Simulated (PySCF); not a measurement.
# Field gradients at the hydrogen positions

Methyl propanoate, C4H8O2.
Cartesian coordinates in Å at the PBE0-D3(BJ)/def2-SVP level; atoms count from 1:
```xyz
14
C4H8O2 angstrom
C     -2.2211    0.2139   -0.6739
C     -1.0873   -0.4993    0.0335
C      0.2564    0.1295   -0.2244
O      0.4669    1.0558   -0.9627
O      1.2204   -0.4821    0.4773
C      2.5306    0.0238    0.2996
H     -2.0498    0.2424   -1.7594
H     -2.3075    1.2559   -0.3335
H     -3.1792   -0.2916   -0.4866
H     -1.0134   -1.5557   -0.2768
H     -1.2334   -0.5347    1.1257
H      3.1696   -0.5129    1.0107
H      2.5653    1.1057    0.4943
H      2.8826   -0.1508   -0.7287
```

Level: PBE0/pcSseg-1 (PySCF, non-relativistic); Q(2H) = 0.00286 b; rigid geometry, the same for H and D, with no vibrational averaging.

Task: Tabulate Vzz, the asymmetry η and χzz = 234.96 MHz × Q × Vzz for every hydrogen position.

Result: 
```csv
atom,bonded to,bond length (Å),Vzz (au),η,χzz (kHz)
H7,C1,1.099,0.2919,0.04,196
H8,C1,1.100,0.2921,0.04,196
H9,C1,1.099,0.2945,0.03,198
H10,C2,1.104,0.2830,0.04,190
H11,C2,1.102,0.2842,0.04,191
H12,C6,1.096,0.2903,0.08,195
H13,C6,1.100,0.2817,0.11,189
H14,C6,1.101,0.2814,0.10,189
```

The structure is a single PBE0-D3(BJ)/def2-SVP conformer in the gas phase; no vibrational or solvent corrections. The basis is small and wasn't made for field gradients, so the couplings can be 20 % off.

The PBE0/pcSseg-1 NMR shielding run behind this (14 atoms in its input) took 9.2 s of wall time on one thread (processor not recorded).
